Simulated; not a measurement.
The input, for the program:

```yaml
crystal:
  periodic: [false, false, false]
  atoms:
    - {symbol: Al, position_ang: [0.000000, -0.084877, 0.620504]}
    - {symbol: N, position_ang: [0.000000, 0.035620, -1.143535]}
    - {symbol: H, position_ang: [0.000000, 1.349999, 1.353786]}
    - {symbol: H, position_ang: [0.000000, 0.427096, -2.073077]}
basis:
  gaussian: {orbitals: cc-pVDZ}
total_charge: 1
magnetization: {spin_polarized: true, initial_magnetization: 1}
hamiltonian: {xc: {name: PBE}}
correlation: {method: rpa, electrons: outside_noble_gas}
```

```sh
$ dft run in.yaml --threads 1 --pin off --events-out ev --progress --plain --max-ram 4096MiB --backend cpu
```

The program prints:

```
404 factors; integrals over basis functions are off by at most 1.2e-3 eV
mean field evaluation 1: about -8061.5153 eV, gradient 8.4e1 eV
mean field evaluation 2: about -8061.5095 eV, gradient 8.4e1 eV
mean field evaluation 4: about -8080.0594 eV, gradient 4.7e1 eV
mean field evaluation 8: about -8102.6892 eV, gradient 1.8e0 eV
mean field evaluation 16: about -8102.7497 eV, gradient 3.1e-3 eV
mean field evaluation 32: about -8102.7596 eV, gradient 3.1e-2 eV
mean field evaluation 64: about -8102.7600 eV, gradient 1.7e-6 eV
mean field evaluation 96: about -8101.7506 eV, gradient 3.5e0 eV
mean field evaluation 128: about -8102.7599 eV, gradient 1.2e-1 eV
mean field evaluation 160: about -8102.7089 eV, gradient 2.4e0 eV
mean field evaluation 192: about -8102.7604 eV, gradient 1.6e-2 eV
mean field evaluation 224: about -8102.7597 eV, gradient 4.8e-2 eV
mean field evaluation 256: about -8075.3309 eV, gradient 2.1e1 eV
mean field -8102.76060663 eV, -297.7709600453 hartree, gradient 1.7e-8 eV, S^2 0.763931; 16 other end points of the search recorded, 0 dependent functions left out
6 core orbitals not correlated: weight in the atoms' cores, before any rotation towards them, 1.000 or more for the frozen orbitals, at most 0.000 for the correlated occupied ones
reference -8085.94118781 eV, -297.1528578041 hartree; 5, 4 occupied and 31, 32 virtual orbitals, 404 factors
Total energy: -8095.29582664 eV, -297.4966344405 hartree
```

Ran on 1 thread of AMD EPYC 7R13, shared host: 12 s wall, 0.13 GiB peak host memory.
